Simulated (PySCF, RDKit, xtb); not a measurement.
**Solving Al2BH5, step by step**

Task: start from the formula Al2BH5, draw up candidate structures, narrow them down in stages, and characterise the one that lies lowest at 298.15 K.

The funnel: GFN2-xTB relaxations, single points with a density functional, relaxations at PBE0-D4/def2-SVP, harmonic vibrations, and a last energy at a higher level. All values are calculated.

18 further runs of the same task are left out: 3 for a faulty analytic Hessian, 15 set aside as unsound or not needed.

### Step 1. Drawing up candidates

A program enumerates the bonding patterns with one Lewis structure each (two rings at most, one unusual centre or charged pair), with their diastereomers. O–O, O–halogen and N–halogen bonds and N–N–N chains are not drawn. That gives 8 candidates.

```csv
label,SMILES,spin
c055,[BH3-][Al+][AlH2],singlet
c304,[BH2][Al+][AlH3-],singlet
c589,[AlH+][BH2-][AlH2],singlet
c601,[BH2][AlH][AlH2],singlet
c625,[BH+][AlH2-][AlH2],singlet
c708,[AlH2][B+][AlH3-],singlet
c714,[AlH2][BH][AlH2],singlet
c932,[BH2][AlH2-][AlH+],singlet
```

Candidates are built by distance geometry, with a force field where one applies, in up to four conformers (letters a to d). 10 starts with atoms placed at random are added, to find patterns that the rules miss.

### Step 2. First filter: tight binding

All 18 starts are relaxed the same way. One of them, c799 (atoms placed at random), in full:

The input, start.xyz:

```xyz
8
c799
Al     1.317820     0.032580    -0.404670
Al    -1.674340     0.679700     0.103410
B     -0.511730    -2.175800     0.254620
H      0.509550     1.283500    -0.093460
H     -1.015120    -1.603070    -1.005050
H      1.474820     0.411250    -1.665030
H      0.656030     1.777560    -1.443650
H      0.983040     0.238660     1.493920
```

Started as:

```console
$ xtb start.xyz --gfn 2 --opt
```

Output:

```text
* xtb version 6.7.1
   ID    Z sym.   atoms
    1   13 Al     1, 2
    2    5 B      3
    3    1 H      4-8

           -------------------------------------------------
          |                Calculation Setup                |
           -------------------------------------------------

          program call               : xtb start.xyz --gfn 2 --opt
          coordinate file            : start.xyz
          omp threads                :                     2

molecular fragmentation (1/2 indicates fragments):
11212122
# atoms in fragment 1/2:     4     4
 fragment masses (1/2) :       55.98       13.83
CMA distance (Bohr)    :   3.927
constraining FC (au)   :  0.0500

           -------------------------------------------------
          |                 G F N 2 - x T B                 |
           -------------------------------------------------

      * Hamiltonian:
        H0-scaling (s, p, d)           1.850000    2.230000    2.230000
        zeta-weighting                 0.500000
      * Dispersion:
        s8                             2.700000
        a1                             0.520000
        a2                             5.000000
        s9                             5.000000
      * Repulsion:
        kExp                           1.500000    1.000000
        rExp                           1.000000
      * Coulomb:
        alpha                          2.000000
        third order                    shell-resolved
        anisotropic                    true
        a3                             3.000000
        a5                             4.000000
        cn-shift                       1.200000
        cn-exp                         4.000000
        max-rad                        5.000000

[... 16 lines left out ...]
          :  -> SCF convergence          0.1000000E-05 Eh   :
[... 81 lines left out ...]
          :   grad. convergence          0.1000000E-02 Eh/α :
[... 94 lines left out ...]
 * total energy  :    -5.6742886 Eh     change       -0.1780960E-03 Eh
[... 84 lines left out ...]
 * total energy  :    -5.7135867 Eh     change       -0.5635181E-02 Eh
[... 84 lines left out ...]
 * total energy  :    -5.7283145 Eh     change       -0.1201540E-02 Eh
[... 84 lines left out ...]
 * total energy  :    -5.7324137 Eh     change       -0.3933297E-03 Eh
[... 95 lines left out ...]
 * total energy  :    -5.7336951 Eh     change       -0.2954226E-03 Eh
[... 84 lines left out ...]
 * total energy  :    -5.7348361 Eh     change       -0.5140123E-02 Eh
[... 84 lines left out ...]
 * total energy  :    -5.7347656 Eh     change        0.4209781E-03 Eh
[... 84 lines left out ...]
 * total energy  :    -5.7359758 Eh     change       -0.2066933E-03 Eh
[... 71 lines left out ...]
 * total energy  :    -5.8220850 Eh     change       -0.4824260E-03 Eh
[... 95 lines left out ...]
 * total energy  :    -5.8263372 Eh     change       -0.5478950E-03 Eh
[... 84 lines left out ...]
 * total energy  :    -5.8436164 Eh     change       -0.7196564E-02 Eh
[... 84 lines left out ...]
 * total energy  :    -5.8586075 Eh     change       -0.3273145E-02 Eh
[... 84 lines left out ...]
 * total energy  :    -5.8649419 Eh     change       -0.1581802E-02 Eh
[... 84 lines left out ...]
 * total energy  :    -5.8666119 Eh     change       -0.2266595E-03 Eh
[... 95 lines left out ...]
 * total energy  :    -5.8668475 Eh     change       -0.8860884E-05 Eh
[... 84 lines left out ...]
 * total energy  :    -5.8681088 Eh     change       -0.1685891E-03 Eh
[... 84 lines left out ...]
 * total energy  :    -5.8686106 Eh     change       -0.2159159E-04 Eh
[... 57 lines left out ...]
 final structure:
[... 96 lines left out ...]
         :: total energy              -5.868617697990 Eh    ::
[... 43 lines left out ...]
Wiberg/Mayer (AO) data.
largest (>0.10) Wiberg bond orders for each atom

 ---------------------------------------------------------------------------
     #   Z sym  total        # sym  WBO       # sym  WBO       # sym  WBO
 ---------------------------------------------------------------------------
     1  13 Al   3.056 --     3 B    0.986     6 H    0.904     2 Al   0.555
                             7 H    0.391     5 H    0.101     4 H    0.100
     2  13 Al   3.116 --     3 B    0.971     8 H    0.900     1 Al   0.555
                             7 H    0.485
     3   5 B    3.712 --     1 Al   0.986     2 Al   0.971     4 H    0.805
                             5 H    0.804
     4   1 H    0.999 --     3 B    0.805     1 Al   0.100
     5   1 H    0.999 --     3 B    0.804     1 Al   0.101
     6   1 H    0.978 --     1 Al   0.904
     7   1 H    0.934 --     2 Al   0.485     1 Al   0.391
     8   1 H    0.977 --     2 Al   0.900
 ---------------------------------------------------------------------------

Topologies differ in total number of bonds
Writing topology from bond orders to xtbtopo.mol

molecular dipole:
                 x           y           z       tot (Debye)
 q only:       -0.890      -0.047      -0.490
   full:       -0.775      -0.057      -0.438       2.267
molecular quadrupole (traceless):
                xx          xy          yy          xz          yz          zz
 q only:       -2.735       0.968       0.594      -1.473      -2.669       2.141
  q+dip:       -2.253       0.255       0.718      -1.052      -1.313       1.535
   full:       -4.457       3.927       0.329      -4.046      -8.128       4.128

           -------------------------------------------------
          |                Geometry Summary                 |
           -------------------------------------------------

      molecular mass/u    :       69.8138089
   center of mass at/Å    :        0.3127889       0.0706514      -0.3059925
  moments of inertia/u·Å² :        0.3798989E+02   0.1100190E+03   0.1439094E+03
rotational constants/cm⁻¹ :        0.4437399E+00   0.1532248E+00   0.1171406E+00

 * 6 selected distances

     #   Z          #   Z                                           value/Å
     1  13 Al       3   5 B                                       2.0605691
     2  13 Al       3   5 B                                       2.0638115 (max)
     3   5 B        4   1 H                                       1.1914713 (min)
     3   5 B        5   1 H                                       1.1921091
     1  13 Al       6   1 H                                       1.6096067
     2  13 Al       8   1 H                                       1.6028619

 * 3 distinct bonds (by element types)

   Z      Z             #   av. dist./Å        max./Å        min./Å
   1 H    5 B           2     1.1917902     1.1921091     1.1914713
   1 H   13 Al          2     1.6062343     1.6096067     1.6028619
   5 B   13 Al          2     2.0621903     2.0638115     2.0605691

optimized geometry written to: xtbopt.xyz

           -------------------------------------------------
          | TOTAL ENERGY               -5.868617697990 Eh   |
          | GRADIENT NORM               0.000327029299 Eh/α |
          | HOMO-LUMO GAP               3.318604522390 eV   |
           -------------------------------------------------

------------------------------------------------------------------------
------------------------------------------------------------------------
 total:
```

### Step 3. What the search left

18 of the 18 relaxations converged; 10 ended on a minimum already found. 8 distinct structures remain:

```
label             start          SMILES after     spin  energy (kcal/mol)        note
 c146  random and drawn  [BH2]1[AlH][AlH2]1 ‡  singlet                0.0            
c055a             drawn     [BH3-][Al+][AlH2]  singlet               16.2            
 c608            random   [BH3]1[Al][AlH2]1 ‡  singlet               23.1            
c714a             drawn      [AlH2][BH][AlH2]  singlet               28.7            
c304a             drawn     [BH2][Al+][AlH3-]  singlet               29.6            
c601a             drawn      [BH2][AlH][AlH2]  singlet               30.2            
c932a             drawn    [BH2][AlH2-][AlH+]  singlet               31.7            
 c333            random    [AlH].[BH3][AlH] ‡  singlet               46.4  fell apart
```

‡ marks the bonded skeleton alone, with all bonds drawn single: no Lewis structure was assigned that passes a check against the bond lengths.

### Step 4. Second filter: single points

A choice of the minima (the low ones first, few conformers of a pattern, up to a cap) and the lowest that fell apart get a single point at r2SCAN-D4/def2-SVP on the tight-binding geometry, and one at HF/STO-3G for comparison. The lowest singlets are also tried as triplets at the same geometry (label ending in t). The first, c146:

The input, job.py:

```python
# Al2BH5
from pyscf import gto, dft

mol = gto.M(
    atom='''
Al     1.148306     0.342520    -0.286746
Al    -0.969852    -0.446233     1.059720
B     -0.681620     1.270447    -0.041176
H      1.018648    -1.238112     0.668135
H     -1.410563     1.296360    -0.984701
H      2.635215     0.252582    -0.868549
H     -1.613899    -1.600172     1.988087
H     -0.718835     2.234248     0.659519
''',
    max_memory=3720,
    charge=0,
    basis='def2-svp',
    verbose=3,
)

mf = dft.RKS(mol, xc='r2scan')
mf = mf.density_fit(auxbasis='def2-universal-jkfit')
mf.conv_tol = 1e-09
mf.grids.level = 3
mf.disp = 'd4'
mf.max_cycle = 100
mf.kernel()
if not mf.converged:
    mf = mf.newton().run(mf.mo_coeff, mf.mo_occ)

energy = mf.e_tot
print('E(%s) = %.9f' % ('R2SCAN', energy))
```

Started as:

```console
$ OMP_NUM_THREADS=2 python job.py
```

Output:

```text
converged SCF energy = -512.385096014607
E(R2SCAN) = -512.385096015
```

Wall time 3.9 s (2 threads of Intel Xeon 6975P-C (Granite Rapids), shared host); peak memory 0.37 GiB.

Relative energies in kcal/mol, each column from its lowest structure that stays in one piece:

```
 label                SMILES     spin  GFN2-xTB  HF/STO-3G  r2SCAN-D4/def2-SVP
  c608   [BH3]1[Al][AlH2]1 ‡  singlet      23.1        0.2                 0.0
  c146  [BH2]1[AlH][AlH2]1 ‡  singlet       0.0       13.0                 5.8
 c055a     [BH3-][Al+][AlH2]  singlet      16.2       24.6                21.1
 c714a      [AlH2][BH][AlH2]  singlet      28.7        0.0                35.6
 c601a      [BH2][AlH][AlH2]  singlet      30.2       35.9                37.6
  c333    [AlH].[BH3][AlH] ‡  singlet      46.4       35.3                38.3
 c932a    [BH2][AlH2-][AlH+]  singlet      31.7       27.2                39.8
 c304a     [BH2][Al+][AlH3-]  singlet      29.6       23.8                42.6
c055at     [BH3-][Al+][AlH2]  triplet         –          –                42.7
 c146t  [BH2]1[AlH][AlH2]1 ‡  triplet         –          –                43.3
 c608t   [BH3]1[Al][AlH2]1 ‡  triplet         –          –                46.3
```

‡ marks the bonded skeleton alone, with all bonds drawn single: no Lewis structure was assigned that passes a check against the bond lengths.

(Continued in part 2 of 2.)
